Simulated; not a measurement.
**Molecular dynamics, step by step**

C₂O₃S (SMILES O=C=O.O=C=S), closed shell, PBE0-D4/def2-SVP. Settings (timestep in fs, temperature in K; T counts 12 degrees of freedom):

```yaml
hamiltonian: {xc: pbe0, dispersion: d4}
md: {n_steps: 40, timestep: 0.5, temperature: 300, ensemble: nve, seed: 889, initial_velocities: maxwell_boltzmann}
```

Start (the SMILES describes the start alone):

```tsv
atom	x (Å)	y (Å)	z (Å)
O1	0.0262	-1.1489	-2.3605
C2	0.0987	-0.1003	-1.8794
O3	0.1718	0.9529	-1.4044
O4	-0.1518	-0.9371	1.1185
C5	-0.1043	-0.0087	1.8019
S6	-0.0405	1.2422	2.7240
```

| step | time (fs) | potential energy less the start (meV) | kinetic energy (meV) | T (K) |
| --- | --- | --- | --- | --- |
| 0 | 0.00 | 0.0 | 155.1 | 300 |
| 2 | 1.00 | 10.4 | 144.9 | 280 |
| 4 | 2.00 | 34.1 | 121.4 | 235 |
| 6 | 3.00 | 53.8 | 101.9 | 197 |
| 8 | 4.00 | 56.0 | 99.7 | 193 |
| 10 | 5.00 | 42.6 | 112.8 | 218 |
| 12 | 6.00 | 29.3 | 125.9 | 244 |
| 14 | 7.00 | 30.2 | 125.0 | 242 |
| 16 | 8.00 | 46.4 | 109.0 | 211 |
| 18 | 9.00 | 66.2 | 89.4 | 173 |
| 20 | 10.00 | 76.0 | 79.7 | 154 |
| 22 | 11.00 | 71.7 | 83.9 | 162 |
| 24 | 12.00 | 60.7 | 94.6 | 183 |
| 26 | 13.00 | 54.5 | 100.8 | 195 |
| 28 | 14.00 | 59.1 | 96.2 | 186 |
| 30 | 15.00 | 70.7 | 84.8 | 164 |
| 32 | 16.00 | 79.0 | 76.7 | 148 |
| 34 | 17.00 | 74.6 | 81.1 | 157 |
| 36 | 18.00 | 56.9 | 98.6 | 191 |
| 38 | 19.00 | 34.9 | 120.5 | 233 |
| 40 | 20.00 | 20.8 | 134.4 | 260 |

Step 4, positions (Å) and forces (eV/Å):

```tsv
atom	x	y	z	Fx	Fy	Fz
O1	0.027	-1.140	-2.364	-0.212	-2.282	-1.177
C2	0.091	-0.106	-1.897	0.331	2.905	1.635
O3	0.176	0.945	-1.392	-0.122	-0.638	-0.423
O4	-0.149	-0.941	1.121	0.012	0.236	0.148
C5	-0.103	-0.005	1.806	-0.029	-0.631	-0.486
S6	-0.042	1.245	2.723	0.020	0.409	0.303
```

Step 10, positions (Å) and forces (eV/Å):

| atom | x | y | z | Fx | Fy | Fz |
| --- | --- | --- | --- | --- | --- | --- |
| O1 | 0.026 | -1.137 | -2.374 | -0.277 | -2.071 | -1.254 |
| C2 | 0.082 | -0.098 | -1.913 | 0.460 | 2.207 | 1.680 |
| O3 | 0.182 | 0.931 | -1.376 | -0.185 | -0.147 | -0.393 |
| O4 | -0.146 | -0.947 | 1.126 | 0.030 | 0.639 | 0.431 |
| C5 | -0.101 | -0.003 | 1.809 | -0.045 | -1.006 | -0.736 |
| S6 | -0.044 | 1.249 | 2.723 | 0.018 | 0.377 | 0.270 |

Step 36, positions (Å) and forces (eV/Å):

```
atom       x       y       z      Fx      Fy      Fz
  O1   0.011  -1.129  -2.448  -0.230  -0.366  -0.598
  C2   0.075  -0.102  -1.931   0.655   2.066   2.096
  O3   0.199   0.901  -1.315  -0.425  -1.703  -1.470
  O4  -0.129  -0.963   1.149   0.030   0.856   0.550
  C5  -0.095  -0.005   1.814  -0.025  -0.659  -0.412
  S6  -0.053   1.270   2.723  -0.004  -0.195  -0.165
```

Last step (40):

| atom | x (Å) | y (Å) | z (Å) |
| --- | --- | --- | --- |
| O1 | 0.0066 | -1.1243 | -2.4626 |
| C2 | 0.0811 | -0.0983 | -1.9183 |
| O3 | 0.1980 | 0.8898 | -1.3138 |
| O4 | -0.1260 | -0.9641 | 1.1527 |
| C5 | -0.0940 | -0.0029 | 1.8173 |
| S6 | -0.0539 | 1.2720 | 2.7214 |

The run took about 64 s on 4 CPU threads of an Intel Xeon Platinum 8259CL (shared host).
